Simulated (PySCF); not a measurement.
# Complexes of acetonitrile

Gas-phase complexes of acetonitrile, each in one structure from a short search with a few starts, optimised by PBE0-D3(BJ)/def2-SVPD or PBE0-D3(BJ)/def2-TZVPD; other ways of binding may lie lower. Energies in kcal/mol, wB97M-D3(BJ)/def2-TZVPD, counterpoise-corrected (PySCF): interaction is complex less parts frozen as they stand in it, binding adds what it costs to deform them. Contacts are written partner···acetonitrile; electrostatic, Pauli and orbital are terms of the uncorrected same energy, whose rest is dispersion or correlation.

3 other partners are left out, for which the search missed the form known or expected to bind best.

Frequency runs check only 1 of the 7 structures; these show no clear imaginary mode.

Question: Order these partners of acetonitrile by binding energy, strongest first: borane, beryllium hydride, Na+, ammonia, formaldehyde, ammonium, fluorosilane.

Answer: Na+ (-33.3), ammonium (-28.1), borane (-21.8), beryllium hydride (-16.4), formaldehyde (-4.8), ammonia (-4.4), fluorosilane (-3.6).
```tsv
partner	contact	distance (Å)	binding	interaction	electrostatic	Pauli	orbital
Na+	Na···N	2.25	-33.3	-33.4	-33.2	10.8	-10.6
ammonium	H···N	1.61	-28.1	-29.7	-32.9	27.1	-22.9
borane	B···N	1.54	-21.8	-36.3	-71.1	124.4	-88.2
beryllium hydride	Be···N	1.71	-16.4	-25.8	-45.6	55.5	-34.7
formaldehyde	H···N	2.50	-4.8	-4.8	-5.9	4.1	-1.6
ammonia	N···H	2.56	-4.4	-4.5	-5.5	3.5	-1.4
fluorosilane	Si···N	3.31	-3.6	-4.0	-4.9	3.9	-1.5
```

Timing: 8 timed runs behind this (inputs of 7 to 11 atoms) needed 21 s to 14 min of wall time each (median 35 s), on one thread of various AMD EPYC, Arm Neoverse and Intel Xeon processors. The hosts were shared with other jobs.
